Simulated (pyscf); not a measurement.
One substitution at C on the singlet surface with elements of a group swapped. ωB97M-D3(BJ)/def2-TZVPD, eV, from the separated reactants. Optimised with ωB97X-D3(BJ)/def2-SVPD in PySCF.

```
step                         barrier  reaction energy  imaginary mode (i cm⁻¹)
---------------------------  -------  ---------------  -----------------------
H₃C–Br + I⁻ → Br⁻ + H₃C–I       0.25            +0.27                      412
H₃C–F + I⁻ -> F⁻ + H₃C–I        1.35            +2.04                      318
H₃C–Cl + Br⁻ → Cl⁻ + H₃C–Br     0.31            +0.36                      440
H₃C–Cl + I⁻ → Cl⁻ + H₃C–I          ?                ?                      422
H₃C–F + Br⁻ → F⁻ + H₃C–Br       1.12            +1.77                      400
```

Problem. Fill in the missing entries.

Solution. 
- H₃C–Cl + I⁻ → Cl⁻ + H₃C–I, barrier: 0.48
- H₃C–Cl + I⁻ → Cl⁻ + H₃C–I, reaction energy: +0.63

Row 1: On the reactant side the descent ends in a bound adduct, 0.37 eV under the separated species and 0.62 eV under the saddle at ωB97X-D3(BJ)/def2-TZVPD. On the product side the descent ends in a bound adduct, 0.42 eV under the separated species and 0.43 eV under the saddle at ωB97X-D3(BJ)/def2-TZVPD. Row 2: On the reactant side the descent ends in a complex, 0.31 eV under the separated species and 1.60 eV under the saddle at ωB97X-D3(BJ)/def2-TZVPD. On the product side the descent ends in a bound adduct, 0.66 eV under the separated species and 0.03 eV under the saddle at ωB97X-D3(BJ)/def2-TZVPD. Row 3: On the reactant side the descent ends in a bound adduct, 0.41 eV under the separated species and 0.73 eV under the saddle at ωB97X-D3(BJ)/def2-TZVPD. On the product side the descent ends in a bound adduct, 0.46 eV under the separated species and 0.45 eV under the saddle at ωB97X-D3(BJ)/def2-TZVPD. Row 4: On the reactant side the descent ends in a bound adduct, 0.35 eV under the separated species and 0.83 eV under the saddle at ωB97X-D3(BJ)/def2-TZVPD. On the product side the descent ends in a bound adduct, 0.45 eV under the separated species and 0.36 eV under the saddle at ωB97X-D3(BJ)/def2-TZVPD. Row 5: On the reactant side the descent ends in a bound adduct, 0.36 eV under the separated species and 1.45 eV under the saddle at ωB97X-D3(BJ)/def2-TZVPD. On the product side the descent ends in a bound adduct, 0.67 eV under the separated species and 0.07 eV under the saddle at ωB97X-D3(BJ)/def2-TZVPD. Each row is the saddle that its search found. Elements up to Kr have no core potential and no relativistic terms here. Elements past Kr carry the def2 core potentials, without spin-orbit coupling.
